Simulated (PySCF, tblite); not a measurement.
Isomers of C5H9 (doublet state), one GFN2-xTB conformer each. Single-point energies are computed at B3LYP/pcH-1 (PySCF, gas phase, no added dispersion term), electronic only. GFN2-xTB treats the open shell by occupation alone, and not every SCF solution was tested for stability.

Task: Rank them by B3LYP/pcH-1 energy, lowest first (kcal/mol).
A. `[CH2:1][CH2:2][CH:3]1[CH2:4][CH2:5]1` (doublet state) with H–C1–C2–C3 31° and -153°, C1–C2–C3–C4 -83°
B. `[CH3:1][CH:2][CH:3]1[CH2:4][CH2:5]1` (doublet state) with C1–C2–C3–C4 142°
C. `[CH2:1]=[C:2][CH:3]([CH3:4])[CH3:5]` (doublet state) with C1–C2–C3–C4 5°
D. `[CH2:1][CH2:2][CH2:3][CH:4]=[CH2:5]` (doublet state) with H–C1–C2–C3 -61° and 113°, C1–C2–C3–C4 -65°, C2–C3–C4–C5 -115°

Result: B (0.0), D (0.2), C (4.3), A (6.0).

Neighbours under 5.0 kcal/mol apart (C[CH]C1CC1 and [CH2]CCC=C; [CH2]CCC=C and C=[C]C(C)C; C=[C]C(C)C and [CH2]CC1CC1) can change places with a better method, another conformer or zero-point energy. GFN2-xTB itself gives, in the same order: 0.0, 16.1, 16.0, 10.4. Both levels put the same isomer lowest; measured from each level's own lowest isomer, the values differ by up to 15.9 kcal/mol ([CH2]CCC=C: 16.1 against 0.2).

Task: What happens when harmonic zero-point energies from GFN2-xTB frequencies are added?

Result: 
| SMILES | ZPE (kcal/mol) | electronic (kcal/mol) | with ZPE (kcal/mol) |
| --- | --- | --- | --- |
| C[CH]C1CC1 | 76.2 | 0.0 | 1.1 |
| [CH2]CCC=C | 74.9 | 0.2 | 0.0 |
| C=[C]C(C)C | 75.4 | 4.3 | 4.7 |
| [CH2]CC1CC1 | 75.7 | 6.0 | 6.6 |

The zero-point energies span 1.3 kcal/mol. [CH2]CCC=C becomes the lowest.

Task: As an exercise, what shares would exp(−E/RT) give at 2000 K from these electronic energies alone (no entropy, no degeneracies)?

Result: RT = 3.974 kcal/mol: C[CH]C1CC1 39.7 %, [CH2]CCC=C 38.1 %, C=[C]C(C)C 13.3 %, [CH2]CC1CC1 8.9 %.

Wall-clock times with 14 atoms in the input, where recorded: PySCF (4 runs), 25 to 53 s each. They ran on one thread of Arm Neoverse V1 or Arm Neoverse V2 (where recorded). The times give a sense of scale. Some hosts were shared with other jobs.
